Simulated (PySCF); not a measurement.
## What PySCF settings do for SiB

Base input, run as `python input.py` with PySCF 2.14:

```python
from pyscf import gto, scf, cc

mol = gto.M(
    atom='Si 0 0 0; B 0 0 1.93',
    basis='6-311++g**',
    charge=0,
    spin=3,
    symmetry=True,
    verbose=4,
)
mf = scf.UHF(mol)
mf.kernel()
mycc = cc.CCSD(mf, frozen=6)
mycc.kernel()
mycc.ccsd_t()
mf.dip_moment()
print('orbital energies (hartree):', [e[max(0, n-3):n+3].round(4) for e, n in zip(mf.mo_energy, mol.nelec)])
```

Base result: E(SCF) = -313.463964 Eh, 14 cycles, E(CCSD) − E(SCF) = -0.14168 Eh, (T) = -0.00786 Eh, ⟨S²⟩ = 3.757, μz(SCF) = 0.00 D. The bond length is a typed value, not an optimised one. No search for the lowest solution was made.

Wall time 4.6 s on one thread of a shared host.

Each row names what differs from the base; energies in brackets are changes from the base.

| change | result |
| --- | --- |
| smearing width (hartree): none → 0.01; step after the SCF: ccsd(t) → none [smearing does not keep the typed spin] | E(SCF) = -313.265443 Eh (+5.4020 eV), 10 cycles, μz(SCF) = 0.06 D |
| geometry: bond 1.93 → bond 0.1 [unsound on purpose] | not converged: SCF after 50 cycles |
| geometry: bond 1.93 → bond 25 [unsound on purpose] | not converged: SCF, UCCSD after 50 cycles |
| spin (2S): 3 → 5 | not converged: SCF after 50 cycles |
| functional: none (Hartree–Fock) → olyp; SCF type: UHF → UKS; step after the SCF: ccsd(t) → analyze | E(SCF) = -314.153876 Eh, 9 cycles, ⟨S²⟩ = 3.754, μz(SCF) = -0.52 D |
| spin (2S): 3 → 1 [spin-contaminated] | not converged: SCF after 50 cycles |
| basis set: 6-311++g** → lanl2dz; core potential: off → on; frozen orbitals: 6 → 1 | E(SCF) = -28.270281 Eh, 14 cycles, E(CCSD) − E(SCF) = -0.08376 Eh, (T) = -0.00333 Eh, ⟨S²⟩ = 3.754, μz(SCF) = 0.47 D |
| step after the SCF: ccsd(t) → tdhf; number of roots: default → 5 | E(SCF) = -313.463964 Eh (+0.0000 eV), 14 cycles, ⟨S²⟩ = 3.757, μz(SCF) = 0.00 D, first excitations without spin–orbit coupling 1.88, 1.88, 2.21, 2.21, 2.26 eV |
| PCM solvent, dielectric constant: none → 4.71; step after the SCF: ccsd(t) → analyze | E(SCF) = -313.464381 Eh (-0.0114 eV), 15 cycles, ⟨S²⟩ = 3.757, μz(SCF) = -0.07 D |
| geometry: bond 1.93 → bond 1.795 | E(SCF) = -313.463212 Eh (+0.0205 eV), 14 cycles, E(CCSD) − E(SCF) = -0.13721 Eh, (T) = -0.00692 Eh, ⟨S²⟩ = 3.757, μz(SCF) = -0.03 D |
| spin (2S): 3 → 4 [unsound on purpose] | stops with RuntimeError (Electron number 19 and spin 4 are not consistent) |
| spin-free X2C: off → on [basis contracted without relativity] | E(SCF) = -314.031412 Eh, 14 cycles, E(CCSD) − E(SCF) = -0.14180 Eh, (T) = -0.00785 Eh, ⟨S²⟩ = 3.757, μz(SCF) = -0.02 D |
| basis set: 6-311++g** → jorge-dzp | E(SCF) = -313.460523 Eh (+0.0936 eV), 14 cycles, E(CCSD) − E(SCF) = -0.14151 Eh, (T) = -0.00745 Eh, ⟨S²⟩ = 3.756, μz(SCF) = -0.03 D |
| geometry: bond 1.93 → bond 1.988 | E(SCF) = -313.460601 Eh (+0.0915 eV), 15 cycles, E(CCSD) − E(SCF) = -0.14365 Eh, (T) = -0.00823 Eh, ⟨S²⟩ = 3.757, μz(SCF) = 0.07 D |
| PCM solvent, dielectric constant: none → 32.6; step after the SCF: ccsd(t) → analyze | E(SCF) = -313.464490 Eh (-0.0143 eV), 15 cycles, ⟨S²⟩ = 3.757, μz(SCF) = -0.10 D |
| basis set: 6-311++g** → cc-pvdz | E(SCF) = -313.462528 Eh (+0.0391 eV), 14 cycles, E(CCSD) − E(SCF) = -0.14006 Eh, (T) = -0.00729 Eh, ⟨S²⟩ = 3.756, μz(SCF) = -0.03 D |
| charge: 0 → 2 [another spin of the ion may lie lower] | E(SCF) = -312.520418 Eh (+25.6752 eV), 15 cycles, E(CCSD) − E(SCF) = -0.09847 Eh, (T) = -0.00568 Eh, ⟨S²⟩ = 3.809 |
| spin (2S): 3 → 21 [unsound on purpose] | stops with AssertionError |
| DIIS space: default → 4 | E(SCF) = -313.463964 Eh (+0.0000 eV), 16 cycles, E(CCSD) − E(SCF) = -0.14168 Eh, (T) = -0.00786 Eh, ⟨S²⟩ = 3.757, μz(SCF) = 0.00 D |
| basis set: 6-311++g** → cc-pcvdz | E(SCF) = -313.463040 Eh (+0.0251 eV), 14 cycles, E(CCSD) − E(SCF) = -0.14126 Eh, (T) = -0.00741 Eh, ⟨S²⟩ = 3.756, μz(SCF) = -0.04 D |
| electric field along z (a.u.): none → 0.001; point-group symmetry: on → off | E(SCF) = -313.464007 Eh (-0.0012 eV), 14 cycles, E(CCSD) − E(SCF) = -0.14137 Eh, (T) = -0.00782 Eh, ⟨S²⟩ = 3.757, μz(SCF) = 0.22 D |

Q: Order these changes by how far they move the SCF energy from the base, largest first: (1) PCM solvent, dielectric constant: none → 32.6; step after the SCF: ccsd(t) → analyze; (2) PCM solvent, dielectric constant: none → 4.71; step after the SCF: ccsd(t) → analyze; (3) geometry: bond 1.93 → bond 1.795; (4) geometry: bond 1.93 → bond 1.988.

A: (4) +0.0915 eV, (3) +0.0205 eV, (1) -0.0143 eV, (2) -0.0114 eV.
